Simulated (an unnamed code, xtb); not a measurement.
# C5H8: which of two isomers lies lower

We compare X, `C1=CCCC1`, a singlet, with Y, `C=C/C=C\C`, a singlet. Both are isolated molecules in the gas phase, relaxed with B3LYP-D3(BJ)/def2-SVP; the shapes shown needn't be the lowest conformers.

X (Å):

```tsv
atom	x (Å)	y (Å)	z (Å)
C	-0.2704	-0.7716	-1.3694
C	-1.2119	0.1163	-1.0277
C	-0.8573	0.8506	0.2449
C	0.3074	0.0074	0.8199
C	0.8755	-0.7839	-0.3840
H	-0.2882	-1.3886	-2.2716
H	-2.1119	0.3314	-1.6096
H	-1.7045	0.9392	0.9457
H	-0.5416	1.8863	0.0133
H	-0.0941	-0.7031	1.5602
H	1.0673	0.6156	1.3329
H	1.7623	-0.2868	-0.8228
H	1.2008	-1.8013	-0.1088
```

Y (Å):

```xyz
13

C    -2.7069    0.4123    0.4911
C    -1.6700   -0.4246    0.6642
C    -1.6291   -1.7870    0.1494
C    -0.6221   -2.6730    0.2880
C     0.6820   -2.4703    0.9970
H    -2.6975    1.4278    0.8941
H    -3.6000    0.1039   -0.0621
H    -0.7987   -0.0699    1.2246
H    -2.5182   -2.1076   -0.4059
H    -0.7593   -3.6614   -0.1664
H     0.7815   -1.4713    1.4432
H     1.5301   -2.6175    0.3051
H     0.8089   -3.2148    1.8026
```

Question: Which of the two would you expect CCSD(T)/def2-SVP + ΔMP2/def2-TZVPP electronic energies to favour?

Answer: Structure X; the calculation gives E(Y) − E(X) = +12.9 kcal/mol.

How the difference moves with the method:

| level | geometry | E(Y) − E(X) (kcal/mol) | departure from the last row (kcal/mol) | job, with rough time for the two |
| --- | --- | --- | --- | --- |
| GFN2-xTB | GFN2-xTB | +24.6 | +11.7 | optimisation |
| HF/STO-3G | GFN2-xTB | +44.1 | +31.2 | single point, 0.26 s |
| r2SCAN-D4/def2-SVP | GFN2-xTB | +13.7 | +0.8 | single point, 1.7 s |
| B3LYP-D3(BJ)/def2-SVP | B3LYP-D3(BJ)/def2-SVP | +11.1 | −1.7 | optimisation, 21 s |
| HF/def2-SVP | B3LYP-D3(BJ)/def2-SVP | +11.8 | −1.0 | part of the CCSD(T) run |
| MP2/def2-SVP | B3LYP-D3(BJ)/def2-SVP | +16.2 | +3.3 | part of the CCSD(T) run |
| CCSD(T)/def2-SVP | B3LYP-D3(BJ)/def2-SVP | +13.9 | +1.0 | single point |
| CCSD(T)/def2-SVP + ΔMP2/def2-TZVPP | B3LYP-D3(BJ)/def2-SVP | +12.9 |  | single point, 24 s |

As drawn, Y has 1 C=C in place of 2 C–C. Structure X has a 5-membered ring, Y no ring.

None of the levels shown reverses the order. The largest departure from CCSD(T)/def2-SVP + ΔMP2/def2-TZVPP is that of HF/STO-3G, 31.2 kcal/mol. The last row adds to CCSD(T) the change of the MP2 difference between the two basis sets, here −1.0 kcal/mol.

With harmonic frequencies from B3LYP-D3(BJ)/def2-SVP (ideal gas, rigid rotor, one conformer each, 298.15 K, 1 atm): the zero-point term adds −2.0 kcal/mol; ΔH is +11.8 and ΔG +9.8 kcal/mol.

The correlated steps freeze 5 core orbitals. Programs: unnamed code, xtb 6.7.1; the last row on 2 threads of Intel(R) Xeon(R) 6975P-C (Granite Rapids) on a shared host.
